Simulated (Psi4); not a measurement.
# SiHClF (SMILES F[SiH]Cl): UPBE/6-311+G(d,p) (sweep point 7)

Aim: the vertical doublet–quartet gap of SiHClF at UPBE/6-311+G** (sweep point 7), from 2 runs. 

Program for the calculation: Psi4 1.11.

4 further runs of the same task are left out: 4 set aside as unsound or not needed.

## 1. The structure to begin with

SiHClF has 4 atoms, charge 0, and is taken as a doublet. SMILES: `F[SiH]Cl`. The shape is that of a GFN2-xTB optimisation.

Bond lengths: F1–Si2 1.620 Å, Si2–Cl3 2.009 Å, Si2–H4 1.445 Å. Angles: F1–Si2–Cl3 105.9°, F1–Si2–H4 102.9°, Cl3–Si2–H4 115.7°.

## 2. The energy at UPBE/6-311+G(d,p) (sweep point 7)

job.dat

```
memory 1.6 GB

molecule {
  0 2
  F     -0.992950    -0.342310     1.062500
  Si    -0.204890    -0.223210    -0.347440
  Cl     1.732630    -0.546640     0.075470
  H     -0.534790     1.112160    -0.790530
  symmetry c1
}

set globals {
  reference            uks
  puream               true
  scf_type             pk
  dft_radial_points    150
  dft_spherical_points 974
  maxiter              150
}

E, wfn = energy("pbe/6-311+G**", return_wfn=True)
print_variables()
```

Launch:

```
psi4 job.dat job.out -n 1
```

job.out:

```text
Psi4 1.11 release

   => Loading Basis Set <=

    Name: 6-311+G**
    Role: ORBITAL
    Keyword: BASIS

         ---------------------------------------------------------
                                   SCF
                              UKS Reference
                        1 Threads,   1525 MiB Core
         ---------------------------------------------------------

  ==> Geometry <==

    Molecular point group: c1
    Full point group: C1

    Geometry (in Angstrom), charge = 0, multiplicity = 2:

       Center              X                  Y                   Z               Mass
    ------------   -----------------  -----------------  -----------------  -----------------
         F           -1.420335095088     0.028296873299     0.914126455122    18.998403162730
         SI          -0.632275095088     0.147396873299    -0.495813544878    27.976926534650
         CL           1.305244904912    -0.176033126701    -0.072903544878    34.968852682000
         H           -0.962175095088     1.482766873299    -0.938903544878     1.007825032230

  Running in c1 symmetry.

  Rotational constants: A =      0.74253  B =      0.14489  C =      0.12351 [cm^-1]
  Rotational constants: A =  22260.38077  B =   4343.60020  C =   3702.82770 [MHz]
  Nuclear repulsion =  141.879665378919924

  Charge       = 0
  Multiplicity = 2
  Electrons    = 41
  Nalpha       = 21
  Nbeta        = 20

  ==> Algorithm <==

  SCF Algorithm Type is PK.
  DIIS enabled.
  MOM disabled.
  Fractional occupation disabled.
  Guess Type is SAD.
  Energy threshold   = 1.00e-06
  Density threshold  = 1.00e-06
  Integral threshold = 1.00e-12

  ==> Primary Basis <==

  Basis Set: 6-311+G**
    Blend: 6-311+G**
    Number of shells: 42
    Number of basis functions: 88
    Number of Cartesian functions: 91
    Spherical Harmonics?: true
    Max angular momentum: 2

  ==> DFT Potential <==

   => LibXC <=

    Version 7.1.2

   => Composite Functional: PBE <=

    PBE GGA Exchange-Correlation Functional

    Deriv               =              1
    GGA                 =           TRUE
    Meta                =          FALSE

    Exchange Hybrid     =          FALSE
    MP2 Hybrid          =          FALSE

   => Exchange Functionals <=

    1.0000     XC_GGA_X_PBE

   => Correlation Functionals <=

    1.0000     XC_GGA_C_PBE

   => LibXC Density Thresholds  <==

    XC_GGA_C_PBE:  1.00E-12
    XC_GGA_X_PBE:  1.00E-15

   => Molecular Quadrature <=

    Radial Scheme          =       TREUTLER
    Pruning Scheme         =           NONE
    Nuclear Scheme         =       TREUTLER

    Blocking Scheme        =         OCTREE
    BS radius alpha        =              1
    Pruning alpha          =              1
    Radial Points          =            150
    Spherical Points       =            974
    Total Points           =         564386
    Total Blocks           =           3978
    Max Points             =            256
    Max Functions          =             85
    Weights Tolerance      =       1.00E-15

  ==> Integral Setup <==

  Using in-core PK algorithm.
   Calculation information:
      Number of atoms:                   4
      Number of AO shells:              42
      Number of primitives:             76
      Number of atomic orbitals:        91
      Number of basis functions:        88

      Integral cutoff                 1.00e-12
      Number of threads:                 1

  Performing in-core PK
  Using 15338972 doubles for integral storage.
  We computed 343559 shell quartets total.
  Whereas there are 408156 unique shell quartets.

  ==> DiskJK: Disk-Based J/K Matrices <==

    J tasked:                  Yes
    K tasked:                   No
    wK tasked:                  No
    Memory [MiB]:              457
    Schwarz Cutoff:          1E-12

  Cached 50.0% of DFT collocation blocks in 0.494 [GiB].

  Minimum eigenvalue in the overlap matrix is 3.5964330984E-03.
  Reciprocal condition number of the overlap matrix is 5.9075170899E-04.
    Using symmetric orthogonalization.

  ==> Pre-Iterations <==

  SCF Guess: Superposition of Atomic Densities via on-the-fly atomic UHF (no occupation information).

   -------------------------
    Irrep   Nso     Nmo
   -------------------------
     A         88      88
   -------------------------
    Total      88      88
   -------------------------

  ==> Iterations <==

                        Total Energy        Delta E     RMS |[F,P]|

   @UKS iter SAD:  -849.58290799927545   -8.49583e+02   0.00000e+00
   @UKS iter   1:  -849.69944161813794   -1.16534e-01   6.52149e-03 DIIS/ADIIS
   @UKS iter   2:  -849.43114517667107    2.68296e-01   1.21487e-02 DIIS/ADIIS
   @UKS iter   3:  -849.78276859078937   -3.51623e-01   2.65319e-03 DIIS/ADIIS
   @UKS iter   4:  -849.80131689036784   -1.85483e-02   3.51446e-04 DIIS/ADIIS
   @UKS iter   5:  -849.80167088892995   -3.53999e-04   1.46101e-04 DIIS/ADIIS
   @UKS iter   6:  -849.80175297571441   -8.20868e-05   5.16568e-05 DIIS
   @UKS iter   7:  -849.80176328980451   -1.03141e-05   1.46843e-05 DIIS
   @UKS iter   8:  -849.80176406644421   -7.76640e-07   1.93792e-06 DIIS
   @UKS iter   9:  -849.80176408249577   -1.60516e-08   8.30369e-07 DIIS
  Energy and wave function converged.

  ==> Post-Iterations <==

   Electrons on quadrature grid:
      Nalpha   =   21.0000000342 ; deviation = 3.417e-08
      Nbeta    =   20.0000000304 ; deviation = 3.038e-08
      Ntotal   =   41.0000000645 ; deviation = 6.455e-08

   @Spin Contamination Metric:   1.347329021E-03
   @S^2 Expected:                7.500000000E-01
   @S^2 Observed:                7.513473290E-01
   @S   Expected:                5.000000000E-01
   @S   Observed:                5.000000000E-01

    Orbital Energies [Eh]
    ---------------------

    Alpha Occupied:

       1A   -100.712167     2A    -65.474621     3A    -24.259077
       4A     -9.206935     5A     -7.030845     6A     -7.024033
       7A     -7.023546     8A     -5.128386     9A     -3.540660
      10A     -3.540133    11A     -3.536592    12A     -1.102384
      13A     -0.789312    14A     -0.516269    15A     -0.424294
      16A     -0.416012    17A     -0.398297    18A     -0.353512
      19A     -0.327914    20A     -0.318431    21A     -0.209567

    Alpha Virtual:

      22A     -0.048188    23A     -0.029116    24A     -0.006886
      25A      0.023853    26A      0.038789    27A      0.047879
      28A      0.051509    29A      0.068952    30A      0.083850
      31A      0.090547    32A      0.131015    33A      0.195075
      34A      0.208417    35A      0.224557    36A      0.236232
      37A      0.250050    38A      0.269015    39A      0.324843
      40A      0.337895    41A      0.369228    42A      0.398288
      43A      0.429308    44A      0.443611    45A      0.505945
      46A      0.510192    47A      0.600143    48A      0.657204
      49A      0.772002    50A      0.779365    51A      0.797532
      52A      0.846186    53A      0.866640    54A      0.875288
      55A      1.112729    56A      1.139339    57A      1.143429
      58A      1.236128    59A      1.269051    60A      1.298061
      61A      1.332190    62A      1.397800    63A      1.448401
      64A      1.858734    65A      1.948068    66A      2.166817
      67A      2.179756    68A      2.301996    69A      2.496551
      70A      3.654375    71A      3.656939    72A      3.696656
      73A      3.717790    74A      3.982988    75A      5.402556
      76A      6.136158    77A      6.160857    78A      6.193185
      79A      9.487666    80A     11.064210    81A     11.150403
      82A     11.191340    83A     25.625955    84A     25.644283
      85A     25.998081    86A     66.301084    87A    140.250165
      88A    214.777271

    Beta Occupied:

       1A   -100.711491     2A    -65.471912     3A    -24.257174
       4A     -9.206275     5A     -7.029740     6A     -7.023149
       7A     -7.022845     8A     -5.125091     9A     -3.538078
      10A     -3.535272    11A     -3.532000    12A     -1.098717
      13A     -0.785522    14A     -0.505798    15A     -0.417761
      16A     -0.411216    17A     -0.389445    18A     -0.346758
      19A     -0.321110    20A     -0.316285

    Beta Virtual:

      21A     -0.146015    22A     -0.029716    23A     -0.016775
      24A      0.003058    25A      0.038695    26A      0.052232
      27A      0.055337    28A      0.060111    29A      0.076585
      30A      0.090922    31A      0.095424    32A      0.135811
      33A      0.202574    34A      0.218924    35A      0.229852
      36A      0.250141    37A      0.263410    38A      0.278852
      39A      0.337381    40A      0.347327    41A      0.378380
      42A      0.413376    43A      0.434795    44A      0.447373
      45A      0.522022    46A      0.536138    47A      0.634932
      48A      0.676541    49A      0.779382    50A      0.785807
      51A      0.803760    52A      0.858007    53A      0.876636
      54A      0.886892    55A      1.134537    56A      1.153445
      57A      1.163061    58A      1.244815    59A      1.277090
      60A      1.307715    61A      1.336508    62A      1.418037
      63A      1.464018    64A      1.863722    65A      1.967413
      66A      2.171046    67A      2.181382    68A      2.306430
      69A      2.516728    70A      3.658680    71A      3.661650
      72A      3.702060    73A      3.720170    74A      3.987590
      75A      5.413189    76A      6.143198    77A      6.162525
      78A      6.196324    79A      9.489091    80A     11.076011
      81A     11.155559    82A     11.195267    83A     25.628163
      84A     25.644977    85A     25.999916    86A     66.303137
      87A    140.253593    88A    214.778031

    Final Occupation by Irrep:
              A
    DOCC [    20 ]
    SOCC [     1 ]
    NA   [    21 ]
    NB   [    20 ]

  @UKS Final Energy:  -849.80176408249577

   => Energetics <=

    Nuclear Repulsion Energy =            141.8796653789199240
    One-Electron Energy =               -1458.7486507617541065
    Two-Electron Energy =                 526.6699762561572697
    DFT Exchange-Correlation Energy =     -59.6027549558189591
    Empirical Dispersion Energy =           0.0000000000000000
    VV10 Nonlocal Energy =                  0.0000000000000000
    Total Energy =                       -849.8017640824957653

  UHF NO Occupations:
  HONO-2 :   19  A 1.9998803
  HONO-1 :   20  A 1.9995733
  HONO-0 :   21  A 1.0000000
  LUNO+0 :   22  A 0.0004267
  LUNO+1 :   23  A 0.0001197
  LUNO+2 :   24  A 0.0000885
  LUNO+3 :   25  A 0.0000161

Computation Completed

Properties will be evaluated at   0.000000,   0.000000,   0.000000 [a0]

Properties computed using the SCF density matrix

 Multipole Moments:

 ------------------------------------------------------------------------------------
     Multipole            Electronic (a.u.)      Nuclear  (a.u.)        Total (a.u.)
 ------------------------------------------------------------------------------------

 L = 1.  Multiply by 2.5417464519 to convert [e a0] to [Debye]
 Dipole X            :          0.7350859           -0.7707794           -0.0356935
 Dipole Y            :         -1.3430011            1.5277147            0.1847136
 Dipole Z            :          1.0936335           -1.6866096           -0.5929761
 Magnitude           :                                                    0.6221043

 ------------------------------------------------------------------------------------

	total time  =         14 seconds =       0.23 minutes

  Variable Map:
  ----------------------------------------------------------------------------
  "CURRENT ENERGY"              =>    -849.801764082496
  "CURRENT REFERENCE ENERGY"    =>    -849.801764082496
  "DD SOLVATION ENERGY"         =>       0.000000000000
  "DFT FUNCTIONAL TOTAL ENERGY" =>    -849.801764082496
  "DFT TOTAL ENERGY"            =>    -849.801764082496
  "DFT VV10 ENERGY"             =>       0.000000000000
  "DFT XC ENERGY"               =>     -59.602754955819
  "GRID ELECTRONS ALPHA"        =>      21.000000034168
  "GRID ELECTRONS BETA"         =>      20.000000030380
  "GRID ELECTRONS TOTAL"        =>      41.000000064548
  "NUCLEAR REPULSION ENERGY"    =>     141.879665378920
  "ONE-ELECTRON ENERGY"         =>   -1458.748650761754
  "PCM POLARIZATION ENERGY"     =>       0.000000000000
  "PE ENERGY"                   =>       0.000000000000
  "SCF ITERATION ENERGY"        =>    -849.801764082496
  "SCF ITERATIONS"              =>       9.000000000000
  "SCF TOTAL ENERGY"            =>    -849.801764082496
  "TWO-ELECTRON ENERGY"         =>     526.669976256157
  "XC GRID RADIAL POINTS"       =>     150.000000000000
  "XC GRID SPHERICAL POINTS"    =>     974.000000000000
  "XC GRID TOTAL POINTS"        =>  564386.000000000000

  Array Variable Map:
  ----------------------------------------------------------------------------
  "CURRENT DIPOLE"              =>      -0.035693521051 ... -0.592976073498 1 by 3
  "SCF DIPOLE"                  =>      -0.035693521051 ... -0.592976073498 1 by 3
  "SCF TOTAL ENERGIES"          =>    -849.582907999275 ... -849.801764082496 1 by 10

    Psi4 run time: 0:00:13.95
```

Wall time 15 s (1 thread of Intel Xeon 6975P-C (Granite Rapids), shared host); peak memory 0.87 GiB.

(Part 1 of 2 ends here.)
